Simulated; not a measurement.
Input file:

```yaml
crystal:
  periodic: [false, false, false]
  atoms:
    - {symbol: C, position_ang: [0.050000, 0.227422, 1.205842]}
    - {symbol: Si, position_ang: [0.000000, 0.227422, 1.155842]}
    - {symbol: Si, position_ang: [0.000000, 0.257669, -1.130771]}
basis:
  gaussian: {orbitals: def2-mTZVP}
magnetization: {spin_polarized: false, initial_magnetization: 2}
correlation: {active_space: {ras: {orbitals: [5, 2, 45], electrons: 12, max_holes: 2, max_particles: 2}, fixed_orbitals: true}}
```

```sh
$ dft run in.yaml --threads 1 --pin off --events-out ev --progress --plain --max-ram 2393MiB
```

**Question.** One thing in this input was set wrong on purpose, beside settings that are merely unusual. What is the gravest fault, and what does the program do?

**Answer.** Atoms on top of each other. How the run ends: converged.
```
538 factors; integrals over basis functions are off by at most 5.2e-4 eV
mean field evaluation 1: about -5726.9937 eV, gradient 9.1e1 eV
mean field evaluation 2: about -5727.1106 eV, gradient 9.1e1 eV
mean field evaluation 4: about -5730.4733 eV, gradient 4.3e0 eV
mean field evaluation 8: about -5730.5688 eV, gradient 2.9e-1 eV
mean field evaluation 16: about -5730.2769 eV, gradient 4.0e0 eV
mean field evaluation 32: about -5729.9077 eV, gradient 2.1e-6 eV
mean field evaluation 64: about -5730.5695 eV, gradient 5.9e-1 eV
mean field evaluation 96: about -5729.5986 eV, gradient 3.9e0 eV
a density is far from that of the atoms, so the factors are made again for it
596 factors; integrals over basis functions are off by at most 1.4e-4 eV
mean field evaluation 128: about -5728.5527 eV, gradient 4.0e0 eV
mean field evaluation 160: about -5730.3128 eV, gradient 1.8e-1 eV
mean field evaluation 192: about -5730.0312 eV, gradient 4.3e-1 eV
mean field evaluation 224: about -5730.5633 eV, gradient 5.3e-1 eV
mean field -5730.57282191 eV, -210.5946668834 hartree, gradient 2.3e-6 eV, S^2 2.000000; 16 other end points of the search recorded, 0 dependent functions left out
reference -5730.57282191 eV, -210.5946668834 hartree; 18, 16 occupied and 45, 47 virtual orbitals, 596 factors
state -5736.43641874 eV, -210.8101500923 hartree
Total energy: -5736.43641874 eV, -210.8101500923 hartree
```

Time and hardware: the run behind this (3 atoms in its input) needed 26 s (wall time) on one thread of Arm Neoverse V1. The host was shared, and the program was a development build.
